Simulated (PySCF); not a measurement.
An unknown is described by computed data only.

Formula: C5H7Cl.

- 1H NMR: chemical shifts (computed TMS as zero) by class: 6.52 (1 H), 6.21 (1 H), 3.90 (1 H), 3.22 (1 H), 3.02 (1 H), 2.86 (1 H), 2.29 (1 H) ppm [GIAO PBE0/pcSseg-1]
- Rotational structure: rotational constants A, B, C: 8.644, 1.581, 1.422 GHz [GFN2-xTB]
- Dipole: 2.04 D [PBE0/pcSseg-1]
- NMR, other nuclei: isotropic shieldings of nuclei other than C and H, by class: 870 (1 Cl) ppm [GIAO PBE0/pcSseg-1]
- 13C NMR: chemical shifts (computed TMS as zero) by class: 148.5 (1 C), 145.9 (1 C), 54.8 (1 C), 48.5 (1 C), 38.8 (1 C) ppm [GIAO PBE0/pcSseg-1]

Gas-phase values; electronic properties from PySCF, density fitting. Levels stand in brackets. The structure is a single GFN2-xTB conformer in the gas phase; no vibrational or solvent corrections. NMR classes are plain means over equivalent atoms (diastereotopic ones count apart unless rotation or inversion swaps them), as if these changed places fast.

Question: What is the compound? Reason from the data.

Answer: Numbering: `[Cl:1][CH2:2][C@@H:3]1[CH:4]=[CH:5][CH2:6]1`. Its formula, C5H7Cl, gives 2 degrees of unsaturation: 1 ring and 1 π bond in the structure found. 5 carbons fall into 5 classes; from least to most shielded: alkene CH carbon [C5] (148.5 ppm), alkene CH carbon [C4] (145.9 ppm), sp3 C–Cl carbon [C2] (54.8 ppm), allylic carbon [C3] (48.5 ppm), allylic carbon [C6] (38.8 ppm). Hydrogen classes from least to most shielded: 1 H on an alkene CH carbon, C5 (6.52 ppm), 1 H on an alkene CH carbon, C4 (6.21 ppm), 1 H on an sp3 C–Cl carbon, C2 (3.90 ppm), 1 H on an sp3 C–Cl carbon, C2 (3.22 ppm), 1 H on an allylic carbon, C3 (3.02 ppm), 1 H on an allylic carbon, C6 (2.86 ppm), 1 H on an allylic carbon, C6 (2.29 ppm). The other shieldings belong to: 870 ppm, alkyl chlorine [Cl1]. The optimised geometry has point group C1 and is an asymmetric top. Structure: `ClC[C@@H]1C=CC1`. Computed isomers that give other values at the same levels: `ClC1=CCCC1` (rotational constant A: 7.284 GHz; this holds for the one conformer computed); `ClC12CC(C1)C2` (rotational constant A: 6.302 GHz; this holds for the one conformer computed); `C=CCC(=C)Cl` (13C chemical shifts (computed TMS as zero) by class: 155.7 (1 C), 144.2 (1 C), 122.1 (1 C), 118.2 (1 C), 51.2 (1 C) ppm). The assignments are read from this structure; whether some other isomer fits the data as well wasn't checked. The mirror image fits equally.

Shape of the structure used: `[Cl:1][CH2:2][C@@H:3]1[CH:4]=[CH:5][CH2:6]1`: Cl1–C2–C3–C4 170°.

Timing: 4 timed runs behind this (inputs of 13 atoms) needed 15 to 37 s of wall time each, on one thread of Intel Xeon Platinum 8488C (where recorded). Some hosts were shared with other jobs.
